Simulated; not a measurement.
A made-up structure of C2H3OS (charge -1), closed shell:

```xyz
7
angstrom
C -0.1486 0.6708 0.0045
C 0.3336 -0.7814 0.0364
O 1.5016 -0.9871 0.3554
S 3.0597 -1.6914 0.3729
H -0.9645 0.8041 0.7191
H 0.6768 1.3455 0.2518
H -0.5478 0.9111 -0.9834
```

It is relaxed with PBE-D4/def2-SVPD and then PBE0-D4/def2-TZVPD. Atoms count as bonded within 1.22 times the sum of their covalent radii (H–H: 0.88 Å). The end point is not checked to be a true minimum.

Question: Does its bonding change? (Judge from chemistry; the calculation decides.)

Answer: By the calculation: No: no bond forms or breaks.

Where it ends: The first stage lowers the energy by 1.11 eV in 8 steps. It ends as C₂H₃OS ([CH3][C][O][S]), total charge -1:
C1  (-0.130, 0.651, 0.014)
C2  (0.475, -0.742, 0.032)
O3  (1.712, -0.607, 0.294)
S4  (2.815, -1.975, 0.416)
H5  (-0.946, 0.677, 0.746)
H6  (0.584, 1.464, 0.219)
H7  (-0.600, 0.805, -0.965)
(Å)

Labels in which every atom is bracketed show which atoms are joined, not bond orders.

For scale, one of the runs: PBE0-D4/def2-TZVPD relaxation, 187 basis functions, launched by `dft run in.yaml --threads 2 --pin off --events-out ev --progress --plain --max-ram 4352MiB`. Hardware: 2 CPU threads of an Intel Xeon Platinum 8259CL, shared host. Wall time about 37 s.
